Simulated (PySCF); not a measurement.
# H2O: NMR shifts at several levels of theory

Aim: compute the NMR shifts of H2O (`O`) at several levels, and see how far they spread and what each costs.

Programs: PySCF 2.14.0, with density-fitted response routines of our own. Each step states its level of theory. These are calculated values for one molecule in the gas phase, unless marked as measured. Atoms are numbered from 0 throughout.

### 1 The molecule as given

3 atoms, charge 0, multiplicity 1; geometry from: GFN2-xTB.

Bonds of the start (Å): O0–H1 0.96, O0–H2 0.96.

### 2 NMR shieldings: mPW1PW91/6-31G-J

Job settings and geometry (Å):

```
{"job": {"kind": "nmr", "xc": "mPW1PW91", "basis": "6-31G-J", "pop": false}, "charge": 0, "multiplicity": 1}
O      0.004291     0.378521    -0.002555
H     -0.768585    -0.189524    -0.011120
H      0.775774    -0.191535     0.001121
```

Method: GIAO mPW1PW91/6-31G-J NMR shielding, non-relativistic, gas phase.

Run with:

```console
> OMP_NUM_THREADS=1 python probes_run.py task.json out
```

The driver reads the jobs from task.json and runs them one after another.

Standard output:

```text
coarse grid: 2328 points
cycle   1  E = -76.3090946365  dE =  3.222e-02  |g| = 6.629e-01  |ddm| = 1.127e+00
cycle   2  E = -76.2537061335  dE =  5.539e-02  |g| = 8.857e-01  |ddm| = 1.026e+00
cycle   3  E = -76.3920725078  dE = -1.384e-01  |g| = 5.794e-03  |ddm| = 5.926e-01
cycle   4  E = -76.3920782190  dE = -5.711e-06  |g| = 9.489e-04  |ddm| = 6.231e-03
final grid: 21952 points
cycle   5  E = -76.3815694291  dE = -2.460e-05  |g| = 1.581e-03  |ddm| = 8.620e-03
cycle   6  E = -76.3815692723  dE =  1.568e-07  |g| = 1.653e-03  |ddm| = 1.667e-03
cycle   7  E = -76.3815697265  dE = -4.542e-07  |g| = 2.194e-04  |ddm| = 1.118e-03
cycle   8  E = -76.3815697347  dE = -8.234e-09  |g| = 2.596e-06  |ddm| = 1.223e-04
cycle   9  E = -76.3815697347  dE = -4.235e-12  |g| = 5.353e-07  |ddm| = 6.325e-06
converged SCF energy = -76.3815697347

GIAO shielding tensors (ppm)
atom      isotropic    diamagn.    paramagn.     s11        s22        s33       span
  0 O      309.983     389.084     -79.101    284.014    303.804    342.132     58.118
  1 H       32.668      29.764       2.903     26.141     27.930     43.932     17.791
  2 H       32.666      29.762       2.905     26.140     27.929     43.930     17.790
```

Wall time 0.26 s (1 thread of Intel Xeon at 2.30GHz, shared host).

The references, computed at this level on geometries of the same kind, shield at (ppm): 17O H2O 310.0. Their shielding less the atom's gives the shift. The references are single molecules in the gas phase, so shifts against H2O, NH3, PH3, H3PO4 or CFCl3 are not on the usual liquid scales and can be off by tens of ppm. This molecule is itself the reference for 17O, where its shift is zero by definition. Atoms listed in one row are averaged.

```
 atoms            environment  σ (ppm)  δ (ppm)
H1, H2  hydrogen on an oxygen    32.67        –
    O0   oxygen bonded to 2 H    310.0      0.0
```

### 3 Nuclear shieldings: WP04/6-31G-J

Job settings and geometry (Å):

```
{"job": {"kind": "nmr", "xc": "WP04", "basis": "6-31G-J", "pop": false}, "charge": 0, "multiplicity": 1}
O      0.004291     0.378521    -0.002555
H     -0.768585    -0.189524    -0.011120
H      0.775774    -0.191535     0.001121
```

Method: GIAO WP04/6-31G-J NMR shielding, non-relativistic, gas phase.

Standard output:

```text
coarse grid: 2328 points
cycle   1  E = -77.7988106634  dE =  9.945e-02  |g| = 9.320e-01  |ddm| = 1.188e+00
cycle   2  E = -77.6030579095  dE =  1.958e-01  |g| = 1.388e+00  |ddm| = 1.569e+00
cycle   3  E = -77.9571068610  dE = -3.540e-01  |g| = 1.580e-02  |ddm| = 1.036e+00
cycle   4  E = -77.9571679348  dE = -6.107e-05  |g| = 3.041e-03  |ddm| = 1.888e-02
cycle   5  E = -77.9571695800  dE = -1.645e-06  |g| = 5.891e-05  |ddm| = 1.866e-03
final grid: 21952 points
cycle   6  E = -77.9418011537  dE = -4.373e-05  |g| = 2.237e-03  |ddm| = 1.183e-02
cycle   7  E = -77.9418003720  dE =  7.818e-07  |g| = 2.977e-03  |ddm| = 3.108e-03
cycle   8  E = -77.9418018846  dE = -1.513e-06  |g| = 1.715e-04  |ddm| = 1.876e-03
cycle   9  E = -77.9418018895  dE = -4.939e-09  |g| = 3.514e-06  |ddm| = 1.094e-04
cycle  10  E = -77.9418018895  dE = -3.126e-12  |g| = 5.236e-07  |ddm| = 4.132e-06
converged SCF energy = -77.9418018895

GIAO shielding tensors (ppm)
atom      isotropic    diamagn.    paramagn.     s11        s22        s33       span
  0 O      297.719     392.142     -94.422    269.233    287.850    336.075     66.843
  1 H       32.662      29.739       2.923     26.301     28.311     43.373     17.072
  2 H       32.661      29.736       2.924     26.300     28.310     43.371     17.071
```

Run time: 0.29 s. Hardware: 1 thread of Intel Xeon at 2.30GHz, shared host.

Key values: σ O0 297.7, H1 32.66 ppm (means over like atoms).

### 4 Nuclear shieldings: B97-2/6-31G-J

Job settings and geometry (Å):

```
{"job": {"kind": "nmr", "xc": "B97-2", "basis": "6-31G-J", "pop": false}, "charge": 0, "multiplicity": 1}
O      0.004291     0.378521    -0.002555
H     -0.768585    -0.189524    -0.011120
H      0.775774    -0.191535     0.001121
```

Level: GIAO B97-2/6-31G-J NMR shielding, non-relativistic, gas phase.

Standard output:

```text
coarse grid: 2328 points
cycle   1  E = -76.2979050571  dE =  3.920e-02  |g| = 6.750e-01  |ddm| = 1.132e+00
cycle   2  E = -76.2326554440  dE =  6.525e-02  |g| = 9.218e-01  |ddm| = 1.075e+00
cycle   3  E = -76.3842999284  dE = -1.516e-01  |g| = 6.393e-03  |ddm| = 6.332e-01
cycle   4  E = -76.3843062372  dE = -6.309e-06  |g| = 1.074e-03  |ddm| = 6.606e-03
final grid: 21952 points
cycle   5  E = -76.3765826064  dE = -2.229e-05  |g| = 2.562e-03  |ddm| = 7.779e-03
cycle   6  E = -76.3765818840  dE =  7.223e-07  |g| = 3.122e-03  |ddm| = 3.122e-03
cycle   7  E = -76.3765835301  dE = -1.646e-06  |g| = 1.722e-04  |ddm| = 1.980e-03
cycle   8  E = -76.3765835353  dE = -5.208e-09  |g| = 3.748e-06  |ddm| = 9.997e-05
cycle   9  E = -76.3765835353  dE = -3.340e-12  |g| = 3.315e-07  |ddm| = 4.273e-06
converged SCF energy = -76.3765835353

GIAO shielding tensors (ppm)
atom      isotropic    diamagn.    paramagn.     s11        s22        s33       span
  0 O      308.104     389.080     -80.977    281.665    302.131    340.515     58.851
  1 H       32.740      29.820       2.920     26.243     28.068     43.909     17.666
  2 H       32.739      29.818       2.921     26.242     28.068     43.907     17.665
```

It took 0.28 s on 1 thread of Intel Xeon at 2.30GHz, shared host.

Key values: σ O0 308.1, H1 32.74 ppm (means over like atoms).

### 5 Nuclear shieldings: BHandHLYP/6-31G-J

Job settings and geometry (Å):

```
{"job": {"kind": "nmr", "xc": "BHandHLYP", "basis": "6-31G-J", "pop": false}, "charge": 0, "multiplicity": 1}
O      0.004291     0.378521    -0.002555
H     -0.768585    -0.189524    -0.011120
H      0.775774    -0.191535     0.001121
```

With the program's defaults for keys left out, this is: GIAO BHandHLYP/6-31G-J NMR shielding, non-relativistic, gas phase.

Standard output:

```text
coarse grid: 2328 points
cycle   1  E = -76.3025996747  dE = -1.779e-02  |g| = 5.796e-01  |ddm| = 1.113e+00
cycle   2  E = -76.3055073270  dE = -2.908e-03  |g| = 6.057e-01  |ddm| = 7.461e-01
cycle   3  E = -76.3674233484  dE = -6.192e-02  |g| = 7.039e-03  |ddm| = 3.658e-01
cycle   4  E = -76.3674432363  dE = -1.989e-05  |g| = 1.330e-03  |ddm| = 9.193e-03
cycle   5  E = -76.3674438821  dE = -6.458e-07  |g| = 1.111e-04  |ddm| = 1.691e-03
final grid: 21952 points
cycle   6  E = -76.3601534108  dE = -1.049e-05  |g| = 1.603e-03  |ddm| = 5.622e-03
cycle   7  E = -76.3601534451  dE = -3.425e-08  |g| = 1.533e-03  |ddm| = 1.894e-03
cycle   8  E = -76.3601538317  dE = -3.866e-07  |g| = 7.790e-05  |ddm| = 8.955e-04
cycle   9  E = -76.3601538335  dE = -1.838e-09  |g| = 9.730e-06  |ddm| = 9.166e-05
cycle  10  E = -76.3601538336  dE = -5.085e-11  |g| = 7.719e-07  |ddm| = 1.896e-05
converged SCF energy = -76.3601538336

GIAO shielding tensors (ppm)
atom      isotropic    diamagn.    paramagn.     s11        s22        s33       span
  0 O      312.458     389.603     -77.145    287.705    304.862    344.806     57.101
  1 H       32.558      29.696       2.862     25.974     27.710     43.988     18.014
  2 H       32.556      29.693       2.863     25.973     27.710     43.986     18.013
```

It took 0.23 s on 1 thread of Intel Xeon at 2.30GHz, shared host.

This run: σ O0 312.5, H1 32.56 ppm (means over like atoms).

### 6 Shielding tensors: CAM-B3LYP/6-31G-J

Job settings and geometry (Å):

```
{"job": {"kind": "nmr", "xc": "CAM-B3LYP", "basis": "6-31G-J", "pop": false}, "charge": 0, "multiplicity": 1}
O      0.004291     0.378521    -0.002555
H     -0.768585    -0.189524    -0.011120
H      0.775774    -0.191535     0.001121
```

Level: GIAO CAM-B3LYP/6-31G-J NMR shielding, non-relativistic, gas phase.

Standard output:

```text
coarse grid: 2328 points
cycle   1  E = -76.3084753166  dE = -3.353e-03  |g| = 6.349e-01  |ddm| = 1.120e+00
cycle   2  E = -76.2952945563  dE =  1.318e-02  |g| = 7.340e-01  |ddm| = 8.500e-01
cycle   3  E = -76.3852237275  dE = -8.993e-02  |g| = 7.768e-03  |ddm| = 4.308e-01
cycle   4  E = -76.3852379405  dE = -1.421e-05  |g| = 1.448e-03  |ddm| = 9.342e-03
cycle   5  E = -76.3852384271  dE = -4.866e-07  |g| = 1.489e-04  |ddm| = 1.578e-03
final grid: 21952 points
cycle   6  E = -76.3743666081  dE = -2.395e-05  |g| = 2.214e-03  |ddm| = 8.604e-03
cycle   7  E = -76.3743664655  dE =  1.426e-07  |g| = 2.350e-03  |ddm| = 2.587e-03
cycle   8  E = -76.3743673609  dE = -8.954e-07  |g| = 9.608e-05  |ddm| = 1.345e-03
cycle   9  E = -76.3743673631  dE = -2.236e-09  |g| = 9.151e-06  |ddm| = 9.640e-05
cycle  10  E = -76.3743673632  dE = -4.349e-11  |g| = 8.076e-07  |ddm| = 1.939e-05
converged SCF energy = -76.3743673632

GIAO shielding tensors (ppm)
atom      isotropic    diamagn.    paramagn.     s11        s22        s33       span
  0 O      313.356     388.490     -75.134    289.004    307.236    343.828     54.824
  1 H       32.608      29.755       2.853     26.052     27.852     43.919     17.867
  2 H       32.607      29.752       2.854     26.051     27.851     43.917     17.866
```

Run time: 0.37 s. Hardware: 1 thread of Intel Xeon at 2.30GHz, shared host.

This run: σ O0 313.4, H1 32.61 ppm (means over like atoms).

### 7 Nuclear shieldings: wB97X-D/6-31G-J

Job settings and geometry (Å):

```
{"job": {"kind": "nmr", "xc": "wB97X-D", "basis": "6-31G-J", "pop": false}, "charge": 0, "multiplicity": 1}
O      0.004291     0.378521    -0.002555
H     -0.768585    -0.189524    -0.011120
H      0.775774    -0.191535     0.001121
```

Method: GIAO wB97X-D/6-31G-J NMR shielding, non-relativistic, gas phase.

Standard output:

```text
coarse grid: 2328 points
cycle   1  E = -76.3165480548  dE = -2.453e-02  |g| = 6.246e-01  |ddm| = 1.121e+00
cycle   2  E = -76.3200937068  dE = -3.546e-03  |g| = 6.565e-01  |ddm| = 7.731e-01
cycle   3  E = -76.3915009219  dE = -7.141e-02  |g| = 1.137e-02  |ddm| = 3.706e-01
cycle   4  E = -76.3915343133  dE = -3.339e-05  |g| = 1.079e-03  |ddm| = 1.380e-02
cycle   5  E = -76.3915346905  dE = -3.773e-07  |g| = 1.372e-04  |ddm| = 1.756e-03
final grid: 21952 points
cycle   6  E = -76.3803170056  dE = -2.999e-05  |g| = 3.822e-03  |ddm| = 1.019e-02
cycle   7  E = -76.3803170822  dE = -7.665e-08  |g| = 3.662e-03  |ddm| = 4.067e-03
cycle   8  E = -76.3803192978  dE = -2.216e-06  |g| = 2.121e-04  |ddm| = 2.151e-03
cycle   9  E = -76.3803193099  dE = -1.208e-08  |g| = 3.221e-05  |ddm| = 2.447e-04
cycle  10  E = -76.3803193105  dE = -6.049e-10  |g| = 3.022e-06  |ddm| = 8.893e-05
converged SCF energy = -76.3803193105

GIAO shielding tensors (ppm)
atom      isotropic    diamagn.    paramagn.     s11        s22        s33       span
  0 O      311.465     389.420     -77.955    284.925    304.421    345.050     60.125
  1 H       32.644      29.838       2.806     26.100     27.861     43.972     17.872
  2 H       32.643      29.836       2.807     26.099     27.860     43.970     17.871
```

It took 0.31 s on 1 thread of Intel Xeon at 2.30GHz, shared host.

This run: σ O0 311.5, H1 32.64 ppm (means over like atoms).

[end of part 1 of 2]
